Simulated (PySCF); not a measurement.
# [CF3]− (SMILES F[C-](F)F) at CISD/STO-3G

What is the vertical ionisation energy of [CF3]− at CISD/STO-3G? Input form: a Python script.

The calculation is run with PySCF 2.14.0.

8 further runs of the same task are left out: 8 set aside as unsound or not needed.

## (1) Starting point

[CF3]− has 4 atoms, charge -1, and is taken as a singlet. SMILES: `F[C-](F)F`. The coordinates come from a PBE0-D4/def2-TZVPD relaxation.

Bond lengths: F1–C2 1.420 Å, C2–F3 1.420 Å, C2–F4 1.420 Å. Angles: F1–C2–F3 100.0°, F1–C2–F4 100.0°, F3–C2–F4 100.0°.

## (2) A single-point energy at CISD/STO-3G

Input file calc.py:

```python
# F[C-](F)F
from pyscf import gto, scf, ci

molecule = gto.Mole()
molecule.atom = '''
F   -1.222100   0.038800   0.331900
C   -0.066700  -0.100500  -0.481500
F    0.670200  -1.034400   0.293700
F    0.618700   1.096100  -0.144200
'''
molecule.verbose = 4
molecule.max_memory = 1860
molecule.basis = 'sto-3g'
molecule.charge = -1
molecule.build()

mf = scf.RHF(molecule)
mf.conv_tol = 1e-10
mf.kernel()
if not mf.converged:
    mf = mf.newton().run(mf.mo_coeff, mf.mo_occ)

cisd = ci.CISD(mf, frozen=4)
cisd.kernel()
etot = cisd.e_tot
print('E = %.10f Eh' % etot)
```

The run is started by

```sh
$ OMP_NUM_THREADS=1 python calc.py
```

Output:

```text
PySCF version 2.14.0

[INPUT] num. atoms = 4
[INPUT] num. electrons = 34
[INPUT] charge = -1
[INPUT] spin (= nelec alpha-beta = 2S) = 0
[INPUT] symmetry False subgroup None
[INPUT] Mole.unit = angstrom
[INPUT] Symbol           X                Y                Z      unit          X                Y                Z       unit  Magmom
[INPUT]  1 F     -1.222100000000   0.038800000000   0.331900000000 AA   -2.309434296831   0.073321373633   0.627200100743 Bohr   0.0
[INPUT]  2 C     -0.066700000000  -0.100500000000  -0.481500000000 AA   -0.126044732508  -0.189917475519  -0.909903128978 Bohr   0.0
[INPUT]  3 F      0.670200000000  -1.034400000000   0.293700000000 AA    1.266494448684  -1.954732703250   0.555012562785 Bohr   0.0
[INPUT]  4 F      0.618700000000   1.096100000000  -0.144200000000 AA    1.169173553268   2.071328805136  -0.272498507162 Bohr   0.0

nuclear repulsion = 119.483227654824
number of shells = 12
number of NR pGTOs = 60
number of NR cGTOs = 20
basis = sto-3g
ecp = {}

******** <class 'pyscf.scf.hf.RHF'> ********
method = RHF
initial guess = minao
damping factor = 0
level_shift factor = 0
DIIS = <class 'pyscf.scf.diis.CDIIS'>
diis_start_cycle = 1
diis_space = 8
diis_damp = 0
SCF conv_tol = 1e-10
SCF conv_tol_grad = None
SCF max_cycles = 50
direct_scf = True
direct_scf_tol = 1e-13
Set gradient conv threshold to 1e-05
Initial guess from minao.
init E= -331.315732466754
  HOMO = -0.195686456659229  LUMO = 0.350048283004335  gap/eV = 14.85020
cycle= 1 E= -331.194660150313  delta_E= 0.121  |g|= 0.514  |ddm|= 2.51
  HOMO = 0.0577903347839043  LUMO = 0.840894948799851  gap/eV = 21.30936
cycle= 2 E= -331.307623431079  delta_E= -0.113  |g|= 0.128  |ddm|= 0.914
  HOMO = 0.101089521850616  LUMO = 0.926551743492809  gap/eV = 22.46197
cycle= 3 E= -331.314878521259  delta_E= -0.00726  |g|= 0.0408  |ddm|= 0.197
  HOMO = 0.0983054446504322  LUMO = 0.935477615243288  gap/eV = 22.78062
cycle= 4 E= -331.316344792361  delta_E= -0.00147  |g|= 0.00249  |ddm|= 0.163
  HOMO = 0.099502143816818  LUMO = 0.935037175876983  gap/eV = 22.73607
cycle= 5 E= -331.316349294956  delta_E= -4.5e-06  |g|= 0.000583  |ddm|= 0.00739
  HOMO = 0.0991998593950464  LUMO = 0.935130654105202  gap/eV = 22.74684
cycle= 6 E= -331.316349569709  delta_E= -2.75e-07  |g|= 0.000103  |ddm|= 0.00186
  HOMO = 0.0992689134572903  LUMO = 0.93509882637279  gap/eV = 22.74409
cycle= 7 E= -331.316349577653  delta_E= -7.94e-09  |g|= 1.76e-05  |ddm|= 0.000309
  HOMO = 0.0992621534331547  LUMO = 0.9351044055572  gap/eV = 22.74443
cycle= 8 E= -331.316349577856  delta_E= -2.03e-10  |g|= 3.24e-06  |ddm|= 4.07e-05
  HOMO = 0.0992621119015812  LUMO = 0.935104867353267  gap/eV = 22.74444
cycle= 9 E= -331.316349577863  delta_E= -7.22e-12  |g|= 1.62e-07  |ddm|= 8.73e-06
  HOMO = 0.0992620907922144  LUMO = 0.935104895392711  gap/eV = 22.74444
Extra cycle  E= -331.316349577863  delta_E= 3.41e-13  |g|= 4.74e-08  |ddm|= 2.67e-07
converged SCF energy = -331.316349577863

******** <class 'pyscf.ci.cisd.RCISD'> ********
CISD nocc = 13, nmo = 16
frozen orbitals 4
max_cycle = 50
direct = 0
conv_tol = 1e-09
max_cycle = 50
max_space = 12
lindep = 0
nroots = 1
Init t2, MP2 energy = -0.0745997275043407
RCISD converged
E(RCISD) = -331.4111697324294  E_corr = -0.09482015456632542
E = -331.4111697324 Eh
```

Run time: 0.64 s. Hardware: 1 thread of Arm Neoverse V2, shared host; peak memory 0.1 GiB.

## (3) Doublet neutral CF3 at the same level

Input file input.py:

```python
from pyscf import gto, scf, ci

mol = gto.M(
    atom='''
F       -1.222100       0.038800       0.331900
C       -0.066700      -0.100500      -0.481500
F        0.670200      -1.034400       0.293700
F        0.618700       1.096100      -0.144200
''',
    spin=1,
    verbose=3,
    max_memory=1860,
    basis='sto-3g',
)

hf = scf.UHF(mol)
hf.conv_tol = 1e-10
hf.kernel()
if not hf.converged:
    hf = hf.newton().run(hf.mo_coeff, hf.mo_occ)

cisd = ci.CISD(hf, frozen=4)
cisd.kernel()
etot = cisd.e_tot
print('Final energy', etot)
```

The run is started by

```sh
$ OMP_NUM_THREADS=1 python input.py
```

Output:

```text
converged SCF energy = -331.442741890502  <S^2> = 0.7597837  2S+1 = 2.0097599
E(UCISD) = -331.5702397449098  E_corr = -0.1274978544078628
Final energy -331.5702397449098
```

It took 0.66 s on 1 thread of Arm Neoverse V2, shared host; peak memory 0.1 GiB.

## (4) Summary of results

Level: CISD/STO-3G, 4 core orbitals frozen.

| quantity | value |
| --- | --- |
| singlet [CF3]−: total energy | -331.41117 Eh |
| singlet [CF3]−: HOMO energy (Hartree–Fock orbitals) | 2.70 eV |
| singlet [CF3]−: LUMO energy (Hartree–Fock orbitals) | 25.45 eV |
| singlet [CF3]−: HOMO–LUMO gap (to an unbound level, set by the basis) | 22.74 eV |
| singlet [CF3]−: correlation energy (4 core orbitals frozen) | -94.8 mEh |
| doublet neutral CF3: total energy | -331.57024 Eh |
| doublet neutral CF3: dipole moment (Hartree–Fock density) | 1.06 D |
| doublet neutral CF3: HOMO energy (Hartree–Fock orbitals) (highest over α and β) | -10.69 eV |
| doublet neutral CF3: LUMO energy (Hartree–Fock orbitals) (lowest over α and β) | 4.31 eV |
| doublet neutral CF3: correlation energy (4 core orbitals frozen) | -127.5 mEh |
| doublet neutral CF3: ⟨S²⟩ of the reference determinant | 0.760 |
| vertical detachment energy (to the doublet neutral) | -4.329 eV |

What this shows: The species is unbound against losing an electron at this level, by 4.33 eV (−100 kcal/mol); missing correlation or diffuse functions can give that sign where the real anion is bound. In a minimal basis such a difference can be off by several eV, whatever the method. Mulliken charges (singlet [CF3]−) of the mean-field density run from -0.33 on F3 to -0.02 on C2. The HOMO (singlet [CF3]−) lies at positive energy, 2.70 eV: the electron is unbound at this level or held by a compact basis; values depend on the basis.
